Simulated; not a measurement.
Born–Oppenheimer molecular dynamics of H$_{6}$OSi$_{2}$ (9 atoms, charge 0, multiplicity 1). It starts at the highest image of a converged band. Of that band: Neighbouring images differ by up to 1.4 eV, so the band resolves the path poorly. A vibrational analysis at the climbing image gives one clearly imaginary mode, 1401i cm⁻¹: a first-order saddle point.

Method: RKS r2SCANh-D4/cc-pVDZ.

```
ensemble                      : NVE (velocity Verlet)
time step                     : 0.5 fs
steps asked                   : 200
starting velocities drawn for : 300 K
seed                          : 9399
```

First frame:

```xyz
9
Properties=species:S:1:pos:R:3
Si -0.202 -0.157 0.694
H 1.287 -0.073 1.311
O 1.630 0.182 0.074
H 2.026 -0.659 -0.208
H -0.878 1.105 0.228
Si -1.018 -1.853 -0.725
H -2.407 -2.229 -0.309
H -1.039 -1.447 -2.169
H -0.150 -3.069 -0.600
```

(1) How far do the bonds stretch over the last three quarters of this one trajectory? (Pairs bonded in most of those frames.)

Answers

(1) 
| bond | mean (Å) | spread (Å) | shortest | longest |
| --- | --- | --- | --- | --- |
| Si1–H5 | 1.552 | 0.039 | 1.49 | 1.62 |
| Si1–Si6 | 2.395 | 0.063 | 2.32 | 2.49 |
| H2–O3 | 0.981 | 0.040 | 0.91 | 1.04 |
| O3–H4 | 0.978 | 0.025 | 0.93 | 1.03 |
| Si6–H7 | 1.509 | 0.031 | 1.46 | 1.56 |
| Si6–H8 | 1.504 | 0.020 | 1.47 | 1.53 |
| Si6–H9 | 1.504 | 0.017 | 1.48 | 1.53 |

Mean temperature of the second half: 571 K. The conserved energy stayed within 0.25 meV per atom of its start (net change -0.0041 meV per atom), so the integration is sound. The kinetic energy rose, since the run started high on the potential surface and went downhill. It ends in pieces (H2O + H4Si2), so much of that is their flight and rotation, not heat. A run of 0.1 ps of so small a system gives no equilibrium averages. The orbitals stay closed-shell, which can raise the energy where a bond breaks towards radicals; this wasn't checked here.

Run time: 4 min on 2 threads of Intel(R) Xeon(R) 6975P-C (Granite Rapids) (shared host), peak memory 0.19 GiB.
